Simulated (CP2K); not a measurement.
# CH3NO (SMILES CN=O) at DFTB2, part 2 of 2

CP2K 2026.2. Earlier steps stand in the parts before.

## (3) The triplet

molecule.inp reads:

```
&FORCE_EVAL
  METHOD Quickstep
  &DFT
    MULTIPLICITY 3
    UNRESTRICTED_KOHN_SHAM T
    &QS
      METHOD DFTB
      EPS_DEFAULT 1.0E-10
      &DFTB
        SELF_CONSISTENT T
        &PARAMETER
          PARAM_FILE_PATH DFTB/scc
          PARAM_FILE_NAME scc_parameter
          UFF_FORCE_FIELD uff_table
        &END PARAMETER
      &END DFTB
    &END QS
    &POISSON
      PERIODIC NONE
      POISSON_SOLVER ANALYTIC
    &END POISSON
    &SCF
      SCF_GUESS ATOMIC
      EPS_SCF 1.0E-07
      MAX_SCF 40
      &OT
        MINIMIZER DIIS
        PRECONDITIONER FULL_ALL
      &END OT
      &OUTER_SCF
        EPS_SCF 1.0E-07
        MAX_SCF 10
      &END OUTER_SCF
    &END SCF
    &PRINT
      &MOMENTS
        PERIODIC F
        REFERENCE COM
        MAX_MOMENT 1
      &END MOMENTS
      &MO_CUBES
        NLUMO 1
        NHOMO -1
        WRITE_CUBE F
      &END MO_CUBES
      &HIRSHFELD OFF
      &END HIRSHFELD
    &END PRINT
  &END DFT
  &SUBSYS
    &CELL
      ABC 18 18 18.4
      PERIODIC NONE
    &END CELL
    &COORD
      C     -0.173320     0.295060    -0.257500
      N     -0.093510    -0.930080     0.547430
      O      0.960290    -1.089300     1.083500
      H     -0.434830    -0.011430    -1.274170
      H     -1.017200     0.873040     0.129410
      H      0.758570     0.862730    -0.228690
    &END COORD
    &TOPOLOGY
      &CENTER_COORDINATES
      &END CENTER_COORDINATES
    &END TOPOLOGY
  &END SUBSYS
&END FORCE_EVAL
&GLOBAL
  PROJECT_NAME molecule
  RUN_TYPE ENERGY
  PRINT_LEVEL MEDIUM
&END GLOBAL
```

Command:

```bash
$ OMP_NUM_THREADS=1 cp2k.psmp -i molecule.inp > molecule.out 2>&1
```

Log:

```text
CP2K| version string:                                       CP2K version 2026.2
 CP2K| Input file name                                              molecule.inp

 GLOBAL| Basis set file name                                           BASIS_SET
 GLOBAL| Potential file name                                           POTENTIAL
 GLOBAL| Coordinate file name                                      __STD_INPUT__
 GLOBAL| Method name                                                        CP2K
 GLOBAL| Project name                                                   molecule
 GLOBAL| Run type                                                         ENERGY
 GLOBAL| FFT library                                                       FFTW3
 GLOBAL| Diagonalization library                                       ScaLAPACK
 GLOBAL| Global print level                                               MEDIUM
 GLOBAL| Total number of message passing processes                             1
 GLOBAL| Number of threads for this process                                    1
 GLOBAL| CPU model name                                                  UNKNOWN

 CELL| Volume [angstrom^3]:                                          5961.600000
 CELL| Vector a [angstrom]:      18.000     0.000     0.000   |a| =    18.000000
 CELL| Vector b [angstrom]:       0.000    18.000     0.000   |b| =    18.000000
 CELL| Vector c [angstrom]:       0.000     0.000    18.400   |c| =    18.400000
 CELL| Angle (b,c), alpha [degree]:                                    90.000000
 CELL| Angle (a,c), beta  [degree]:                                    90.000000
 CELL| Angle (a,b), gamma [degree]:                                    90.000000
 CELL| Numerically orthorhombic:                                             YES
 CELL| Periodicity                                                          NONE

 GENERATE|  Preliminary Number of Bonds generated:                             0
 GENERATE|  Achieved consistency in connectivity generation.

 ATOMIC KIND INFORMATION

  1. Atomic kind: C                                     Number of atoms:       1

     AE Potential information for                                         Carbon
       Gaussian exponent of the core charge distribution:               3.373250
       Electronic configuration (s p d ...):                       4   2   0   0

  2. Atomic kind: N                                     Number of atoms:       1

     AE Potential information for                                       Nitrogen
       Gaussian exponent of the core charge distribution:               3.555556
       Electronic configuration (s p d ...):                       4   3   0   0

  3. Atomic kind: O                                     Number of atoms:       1

     AE Potential information for                                         Oxygen
       Gaussian exponent of the core charge distribution:               3.753049
       Electronic configuration (s p d ...):                       4   4   0   0

  4. Atomic kind: H                                     Number of atoms:       3

     AE Potential information for                                       Hydrogen
       Gaussian exponent of the core charge distribution:              12.500000
       Electronic configuration (s p d ...):                       1   0   0   0

 MOLECULE KIND INFORMATION

 All atoms are their own molecule, skipping detailed information

 TOTAL NUMBERS AND MAXIMUM NUMBERS

  Total number of            - Atomic kinds:                                   4
                             - Atoms:                                          6
                             - Shell sets:                                     0
                             - Shells:                                         9
                             - Primitive Cartesian functions:                  0
                             - Cartesian basis functions:                     15
                             - Spherical basis functions:                     15

  Maximum angular momentum of the orbital basis functions:                     1

  LRI_AUX Basis:
  Total number of            - Shell sets:                                     0
                             - Shells:                                         9
                             - Primitive Cartesian functions:                  0
                             - Cartesian basis functions:                     15
                             - Spherical basis functions:                     15
                               Maximum angular momentum                        1

  RI_HXC Basis:
  Total number of            - Shell sets:                                     0
                             - Shells:                                         9
                             - Primitive Cartesian functions:                  0
                             - Cartesian basis functions:                     15
                             - Spherical basis functions:                     15
                               Maximum angular momentum                        1

  AUX_FIT ADMM-Basis:
  Total number of            - Shell sets:                                     0
                             - Shells:                                         9
                             - Primitive Cartesian functions:                  0
                             - Cartesian basis functions:                     15
                             - Spherical basis functions:                     15
                               Maximum angular momentum                        1

  Nuclear Basis:
  Total number of            - Quantum atomic kinds:                           0
                             - Quantum atoms:                                  0
                             - Shell sets:                                     0
                             - Shells:                                         9
                             - Primitive Cartesian functions:                  0
                             - Cartesian basis functions:                     15
                             - Spherical basis functions:                     15
                               Maximum angular momentum                        1

 MODULE QUICKSTEP: ATOMIC COORDINATES IN ANGSTROM

   Atom Kind Element         X             Y             Z       Z(eff)     Mass
      1    1 C     6      8.855135      9.403190      9.037835   4.0000  12.0107
      2    2 N     7      8.934945      8.178050      9.842765   5.0000  14.0067
      3    3 O     8      9.988745      8.018830     10.378835   6.0000  15.9994
      4    4 H     1      8.593625      9.096700      8.021165   1.0000   1.0079
      5    4 H     1      8.011255      9.981170      9.424745   1.0000   1.0079
      6    4 H     1      9.787025      9.970860      9.066645   1.0000   1.0079

 SCF PARAMETERS         Density guess:                                    ATOMIC
                        --------------------------------------------------------
                        max_scf:                                              40
                        max_scf_history:                                       0
                        max_diis:                                              4
                        --------------------------------------------------------
                        eps_scf:                                        1.00E-07
                        eps_scf_history:                                0.00E+00
                        eps_diis:                                       0.00E+00
                        eps_eigval:                                     1.00E-05
                        --------------------------------------------------------
                        level_shift [a.u.]:                             0.000000
                        --------------------------------------------------------
                        Outer loop SCF in use
                        No variables optimised in outer loop
                        eps_scf                                         1.00E-07
                        max_scf                                               10
                        No outer loop optimization
                        step_size                                       5.00E-01

 PW_GRID| Information for grid number                                          1
 PW_GRID| Cutoff [a.u.]                                                      1.0
 PW_GRID| spherical cutoff:                                                   NO
 PW_GRID|   Bounds   1             -7       7                Points:          15
 PW_GRID|   Bounds   2             -7       7                Points:          15
 PW_GRID|   Bounds   3             -7       7                Points:          15
 PW_GRID| Volume element (a.u.^3)   11.92         Volume (a.u.^3)     40230.8715
 PW_GRID| Grid span                                                    FULLSPACE

 POISSON| Solver                                                        ANALYTIC
 POISSON| Periodicity                                                       NONE

 Extrapolation method: initial_guess

 Spin 1

 Number of electrons:                                                         10
 Number of occupied orbitals:                                                 10
 Number of molecular orbitals:                                                10

 Spin 2

 Number of electrons:                                                          8
 Number of occupied orbitals:                                                  8
 Number of molecular orbitals:                                                 8

 Number of orbital functions:                                                 15
 Number of independent orbital functions:                                     15

 SCF WAVEFUNCTION OPTIMIZATION

  ----------------------------------- OT ---------------------------------------
  Minimizer      : DIIS                : direct inversion
                                         in the iterative subspace
                                         using   7 DIIS vectors
                                         safer DIIS on
  Preconditioner : FULL_ALL            : diagonalization, state selective
  Precond_solver : DEFAULT
  stepsize       :    0.15000000                  energy_gap     :    0.08000000
  eps_taylor     :   0.10000E-15                  max_taylor     :             4
  ----------------------------------- OT ---------------------------------------

  Step     Update method      Time    Convergence         Total energy    Change
  ------------------------------------------------------------------------------
     1 OT DIIS     0.15E+00    0.0     0.27877244        -5.8622549390 -5.86E+00
     2 OT DIIS     0.15E+00    0.0     0.13690198        -7.7362670055 -1.87E+00
     3 OT DIIS     0.15E+00    0.0     0.08435533        -8.0729521254 -3.37E-01
     4 OT DIIS     0.15E+00    0.0     0.06005003        -8.2369077243 -1.64E-01
     5 OT DIIS     0.15E+00    0.0     0.04751032        -8.2841950079 -4.73E-02
     6 OT DIIS     0.15E+00    0.0     0.02248478        -8.3533201174 -6.91E-02
     7 OT DIIS     0.15E+00    0.0     0.01553544        -8.3725460548 -1.92E-02
     8 OT DIIS     0.15E+00    0.0     0.01086110        -8.3809438755 -8.40E-03
     9 OT DIIS     0.15E+00    0.0     0.00532255        -8.3863223703 -5.38E-03
    10 OT DIIS     0.15E+00    0.0     0.00410919        -8.3876802123 -1.36E-03
    11 OT DIIS     0.15E+00    0.0     0.00291235        -8.3884611200 -7.81E-04
    12 OT DIIS     0.15E+00    0.0     0.00264536        -8.3891382629 -6.77E-04
    13 OT DIIS     0.15E+00    0.0     0.00202641        -8.3897472950 -6.09E-04
    14 OT DIIS     0.15E+00    0.0     0.00158389        -8.3901929993 -4.46E-04
    15 OT DIIS     0.15E+00    0.0     0.00124761        -8.3905990740 -4.06E-04
    16 OT DIIS     0.15E+00    0.0     0.00096298        -8.3907822745 -1.83E-04
    17 OT DIIS     0.15E+00    0.0     0.00064227        -8.3908834172 -1.01E-04
    18 OT DIIS     0.15E+00    0.0     0.00045192        -8.3909387389 -5.53E-05
    19 OT DIIS     0.15E+00    0.0     0.00032798        -8.3909585931 -1.99E-05
    20 OT DIIS     0.15E+00    0.0     0.00026558        -8.3909681191 -9.53E-06
    21 OT DIIS     0.15E+00    0.0     0.00016542        -8.3909733863 -5.27E-06
    22 OT DIIS     0.15E+00    0.0     0.00008364        -8.3909758314 -2.45E-06
    23 OT DIIS     0.15E+00    0.0     0.00004439        -8.3909762293 -3.98E-07
    24 OT DIIS     0.15E+00    0.0     0.00002720        -8.3909763357 -1.06E-07
    25 OT DIIS     0.15E+00    0.0     0.00001752        -8.3909763641 -2.84E-08
    26 OT DIIS     0.15E+00    0.0     0.00000933        -8.3909763759 -1.18E-08
    27 OT DIIS     0.15E+00    0.0     0.00000620        -8.3909763801 -4.17E-09
    28 OT DIIS     0.15E+00    0.0     0.00000455        -8.3909763823 -2.25E-09
    29 OT DIIS     0.15E+00    0.0     0.00000376        -8.3909763830 -6.81E-10
    30 OT DIIS     0.15E+00    0.0     0.00000309        -8.3909763838 -7.51E-10
    31 OT DIIS     0.15E+00    0.0     0.00000266        -8.3909763846 -7.82E-10
    32 OT DIIS     0.15E+00    0.0     0.00000227        -8.3909763852 -6.16E-10
    33 OT DIIS     0.15E+00    0.0     0.00000183        -8.3909763859 -7.64E-10
    34 OT DIIS     0.15E+00    0.0     0.00000138        -8.3909763864 -4.32E-10
    35 OT DIIS     0.15E+00    0.0     0.00000080        -8.3909763867 -3.67E-10
    36 OT DIIS     0.15E+00    0.0     0.00000055        -8.3909763868 -8.45E-11
    37 OT DIIS     0.15E+00    0.0     0.00000037        -8.3909763868 -3.23E-11
    38 OT DIIS     0.15E+00    0.0     0.00000026        -8.3909763869 -5.98E-12
    39 OT DIIS     0.15E+00    0.0     0.00000015        -8.3909763869 -4.14E-12
    40 OT DIIS     0.15E+00    0.0     0.00000012        -8.3909763869 -1.14E-12

  Leaving inner SCF loop after reaching    40 steps.

  Core Hamiltonian energy:                                     -8.65759875722078
  Repulsive potential energy:                                   0.26105500254674
  Electronic energy:                                            0.00556736781440
  Dispersion energy:                                            0.00000000000000

  Total energy:                                                -8.39097638685964

  outer SCF iter =    1 RMS gradient =   0.12E-06 energy =         -8.3909763869

  ----------------------------------- OT ---------------------------------------
  Minimizer      : DIIS                : direct inversion
                                         in the iterative subspace
                                         using   7 DIIS vectors
                                         safer DIIS on
  Preconditioner : FULL_ALL            : diagonalization, state selective
  Precond_solver : DEFAULT
  stepsize       :    0.15000000                  energy_gap     :    0.08000000
  eps_taylor     :   0.10000E-15                  max_taylor     :             4
  ----------------------------------- OT ---------------------------------------

  Step     Update method      Time    Convergence         Total energy    Change
  ------------------------------------------------------------------------------
     1 OT DIIS     0.15E+00    0.0     0.00000015        -8.3909763869 -7.27E-13
     2 OT DIIS     0.15E+00    0.0     0.00000010        -8.3909763869 -7.32E-13

  *** SCF run converged in     2 steps ***

  Core Hamiltonian energy:                                     -8.65759877750035
  Repulsive potential energy:                                   0.26105500254674
  Electronic energy:                                            0.00556738809251
  Dispersion energy:                                            0.00000000000000

  Total energy:                                                -8.39097638686110

  outer SCF iter =    2 RMS gradient =   0.97E-07 energy =         -8.3909763869
  outer SCF loop converged in   2 iterations or   42 steps

 MULLIKEN POPULATION ANALYSIS

 # Atom  Element  Kind  Atomic population (alpha,beta)   Net charge  Spin moment
      1              1           2.088615     1.968936    -0.057552     0.119679
      2              2           2.961533     2.055622    -0.017155     0.905911
      3              3           3.527138     2.607309    -0.134446     0.919829
      4              4           0.479023     0.457459     0.063517     0.021564
      5              4           0.478995     0.457488     0.063516     0.021507
      6              4           0.464696     0.453185     0.082119     0.011511
 # Total charge and spin        10.000000     8.000000     0.000000

 TB_DIPOLE| Dipole type                                             non-periodic
 TB_DIPOLE| Ref. Point [Bohr]      17.53430453      16.15568711      18.42682412
 TB_DIPOLE| Moment [a.u.]          -0.27866549       0.51211476      -0.43791822
 TB_DIPOLE| Moment [Debye]         -0.70829695       1.30166577      -1.11307698
 TB_DIPOLE| Derivative [a.u.]       0.00000000       0.00000000       0.00000000

 *** WARNING in qs_scf_post_tb.F:608 :: Printing of MO cube files not ***
 *** implemented for TB methods.                                      ***

 ENERGY| Total FORCE_EVAL ( QS ) energy [hartree]             -8.390976386861098

 MEMORY| Estimated peak process memory [MiB]                                 139

 -------------------------------------------------------------------------------
 ----                             MULTIGRID INFO                            ----
 -------------------------------------------------------------------------------
 total grid count     :             0              cutoff [a.u.]            1.00

 -------------------------------------------------------------------------------
 -                                                                             -
 -                                T I M I N G                                  -
 -                                                                             -
 -------------------------------------------------------------------------------
 SUBROUTINE                       CALLS  ASD         SELF TIME        TOTAL TIME
                                MAXIMUM       AVERAGE  MAXIMUM  AVERAGE  MAXIMUM
 CP2K                                 1  1.0    0.003    0.003    0.720    0.720
 qs_energies                          1  2.0    0.000    0.000    0.669    0.669
 scf_env_do_scf                       1  3.0    0.000    0.000    0.664    0.664
 scf_env_do_scf_inner_loop           42  4.0    0.003    0.003    0.643    0.643
 qs_scf_new_mos                      42  5.0    0.000    0.000    0.609    0.609
 qs_scf_loop_do_ot                   42  6.0    0.000    0.000    0.609    0.609
 ot_scf_mini                         42  7.0    0.001    0.001    0.583    0.583
 dbcsr_multiply_generic            1944 10.1    0.035    0.035    0.537    0.537
 ot_mini                             42  8.0    0.000    0.000    0.391    0.391
 qs_ot_get_derivative                84  9.0    0.000    0.000    0.304    0.304
 qs_ot_get_derivative_diag           78 10.0    0.001    0.001    0.226    0.226
 make_m2s                          3888 11.1    0.016    0.016    0.218    0.218
 multiply_cannon                   1944 11.1    0.094    0.094    0.155    0.155
 qs_ot_get_p                         88  7.9    0.000    0.000    0.126    0.126
 make_images                       3888 12.1    0.044    0.044    0.119    0.119
 -------------------------------------------------------------------------------

 -------------------------------------------------------------------------------
```

Wall time 0.97 s (1 thread of Arm Neoverse V1, shared host).

## (4) Outcome

What follows sums up all 2 parts.

Level: DFTB2.

```
                                          quantity        value
                             singlet: total energy  -8.47061 Eh
singlet: dipole moment (from atomic charges alone)       1.83 D
                             triplet: total energy  -8.39098 Eh
triplet: dipole moment (from atomic charges alone)       1.85 D
  vertical energy of the triplet above the singlet     2.167 eV
```

In words: The method runs without spin polarisation, so open shells lack the exchange term that lowers high spin: such gaps come out too high and can have the wrong sign. At this shape the triplet lies 2.17 eV (50 kcal/mol) above the singlet. The dipole (singlet) comes from point charges on the atoms alone, without atomic dipoles, so it is partial. The dipole (triplet) comes from point charges on the atoms alone, without atomic dipoles, so it is partial.
